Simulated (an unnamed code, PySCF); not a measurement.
System: PH5 (charge 0, singlet). SMILES: [H][P@TB7]([H])([H])([H])[H]
Coordinates optimised at B3LYP-D3(BJ)/def2-TZVP (unnamed code):
```xyz
6

P      0.0000     0.0000     0.0000
H      0.0076    -0.0062     1.4787
H     -0.0076     0.0062    -1.4787
H      1.4251     0.0061    -0.0073
H     -0.7179     1.2311     0.0089
H     -0.7073    -1.2373    -0.0016
```


Quantity: enthalpy of formation at 298 K (from the atomisation energy, B3LYP-D3(BJ)/def2-TZVP harmonic zero-point and thermal terms from PySCF, and the atoms' enthalpies of formation in the G2/97 table; no spin-orbit terms, and no core term in the frozen-core levels), in kJ/mol. Correlated levels leave the core frozen unless marked. Open shells are spin-unrestricted. Spin-orbit coupling is left out. Non-relativistic. The coupled-cluster limit lacks core correlation, which all-electron functionals hold. Basis-set limits of correlation are two-point, X^-3; Hartree-Fock from the larger set.

```tsv
level	program	enthalpy of formation at 298 K (kJ/mol)
PBE0/def2-TZVPD	unnamed code	207.1
RI-MP2/aug-cc-pV(T+d)Z	unnamed code	263.0
```

### Question
What does CCSD(T)/CBS(def2-TZVPPD,def2-QZVPPD) (unnamed code) give?

### Answer
180.1 kJ/mol, so RI-MP2/aug-cc-pV(T+d)Z differs from it by 82.9 kJ/mol.
